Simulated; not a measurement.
Input (PBE0/def2-TZVP):

Input:
```yaml
crystal:
  periodic: [false, false, false]
  atoms:
    - {symbol: C, position_ang: [0.00439699, 0.00529408, 0.50425813]}
    - {symbol: F, position_ang: [-0.01696785, 1.10243765, -0.30214647]}
    - {symbol: F, position_ang: [0.01189880, -1.10854091, -0.27918568]}
    - {symbol: H, position_ang: [-0.90251824, -0.00024261, 1.11129806]}
    - {symbol: H, position_ang: [0.92175780, 0.02340746, 1.09514257]}
basis:
  gaussian:
    orbitals: def2-TZVP
hamiltonian:
  xc: {name: PBE0}
relax: {f_tol: 0.003, max_steps: 100}
```

End of the output:

```
reference -6499.55956556 eV, -238.8544084747 hartree; 13, 13 occupied and 92, 92 virtual orbitals, 580 factors
relax step   4: F+E_penalty+E_count = -6499.55954927 eV  Δ(F+E_penalty+E_count) = -1.208e-5 eV  max|allowed force component| = 2.735e-3 eV/Å  Δτ_max = 0.0006 Å  (30 SCF iters, accepted)
integrals: 0.02 GiB planned
580 factors; their error is unknown
mean field: 0.25 GiB planned
mean field -6499.55954927 eV, -238.8544078760 hartree, gradient 1.8e-5 eV, S^2 0.000000; 1 other end points of the search recorded, 0 dependent functions left out
the calculation of the forces begins
reference -6499.55956556 eV, -238.8544084747 hartree; 13, 13 occupied and 92, 92 virtual orbitals, 580 factors
Total energy: -6499.55956556 eV, -238.8544084747 hartree
Atom 0 at     0.004359     0.005249     0.499927 Å, force    -0.000012    -0.000014    -0.001342 eV/Å
Atom 1 at    -0.016843     1.094524    -0.299623 Å, force    -0.000025     0.000506    -0.002065 eV/Å
Atom 2 at     0.011816    -1.100576    -0.276827 Å, force    -0.000011    -0.000549    -0.002054 eV/Å
Atom 3 at    -0.902379    -0.000244     1.111021 Å, force     0.000469     0.000034     0.002727 eV/Å
Atom 4 at     0.921614     0.023403     1.094868 Å, force    -0.000421     0.000023     0.002735 eV/Å
Dipole moment:     0.003371     0.004059     0.386612 e Å
```
